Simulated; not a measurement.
We consider 1T (CdI2-type) TaSe2 (undistorted form, which takes a superstructure on cooling), described by r²SCAN+rVV10 (plane waves, PAW).

Run with plane-wave cutoff 560 eV, 18×18×10 k mesh (along the axes of the cell as run), Fermi–Dirac smearing 0.05 eV, scalar-relativistic PAW data made under PBE.

Properties against volume:

Shape and atoms are relaxed at each volume.

```
V (Å³/atom)  P (GPa)  c (Å)  a (Å)
-----------  -------  -----  -----
21.238          1.78  6.143  3.461
21.681          0.80  6.223  3.474
22.123          0.00  6.307  3.486
22.566         -0.62  6.397  3.496
23.008         -1.09  6.494  3.503
```

Note: the relaxation could not lower the start's symmetry, so the cell can be a saddle point above a distorted one; the bulk modulus comes from volumes at which shape and atoms were relaxed.

The program is a code for electronic structure.
